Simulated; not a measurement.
C4H4S, 9 atoms. The species carries charge 0 and has multiplicity 1. All runs use 2 threads of an Arm Neoverse V1 on a shared host. Correlated methods freeze the cores.

Give the basis size and wall time and peak host memory of each of these runs. RHF-CCSD(T)/def2-SVP energy; RKS r2SCANh-D4/def2-TZVPP energy; RKS ωB97M-V/def2-SVP energy; RKS PBE0-D4/def2-TZVP relaxation (12 steps); RKS PBE0-D4/def2-QZVPP energy; RKS LC-ωPBE/def2-TZVPP energy; RHF-MP2/def2-QZVPP energy; RHF-CCSD(T)/def2-TZVPP energy; RKS PBE0-D4/def2-TZVP frequencies; direct RPA on PBE orbitals/def2-TZVPP energy; RKS B97M-V/def2-TZVPP energy; RKS PBE0-D4/def2-SVP energy. (Best estimate.)

The program gave: Other jobs shared the machine, so times are rough.

```json
{"level": "RKS PBE0-D4/def2-SVP", "job": "energy", "functions": "94", "wall time": "1.4 s", "peak host memory (GiB)": "0.43"}
{"level": "RKS LC-ωPBE/def2-TZVPP", "job": "energy", "functions": "222", "wall time": "3.8 s", "peak host memory (GiB)": "0.43"}
{"level": "RHF-CCSD(T)/def2-SVP", "job": "energy", "functions": "94", "wall time": "5.5 s", "peak host memory (GiB)": "0.43"}
{"level": "RKS r2SCANh-D4/def2-TZVPP", "job": "energy", "functions": "222", "wall time": "6.5 s", "peak host memory (GiB)": "0.48"}
{"level": "RKS ωB97M-V/def2-SVP", "job": "energy", "functions": "94", "wall time": "6.5 s", "peak host memory (GiB)": "0.43"}
{"level": "direct RPA on PBE orbitals/def2-TZVPP", "job": "energy", "functions": "222", "wall time": "7.5 s", "peak host memory (GiB)": "0.54"}
{"level": "RKS PBE0-D4/def2-QZVPP", "job": "energy", "functions": "418", "wall time": "11 s", "peak host memory (GiB)": "1.1"}
{"level": "RKS B97M-V/def2-TZVPP", "job": "energy", "functions": "222", "wall time": "12 s", "peak host memory (GiB)": "0.32"}
{"level": "RHF-MP2/def2-QZVPP", "job": "energy", "functions": "418", "wall time": "31 s", "peak host memory (GiB)": "2.2"}
{"level": "RKS PBE0-D4/def2-TZVP", "job": "relaxation (12 steps)", "functions": "185", "wall time": "57 s", "peak host memory (GiB)": "0.44"}
{"level": "RHF-CCSD(T)/def2-TZVPP", "job": "energy", "functions": "222", "wall time": "2.1 min", "peak host memory (GiB)": "3.5"}
{"level": "RKS PBE0-D4/def2-TZVP", "job": "frequencies", "functions": "185", "wall time": "3 min", "peak host memory (GiB)": "0.45"}
```

LC-ωPBE has ω = 0.4 bohr⁻¹.
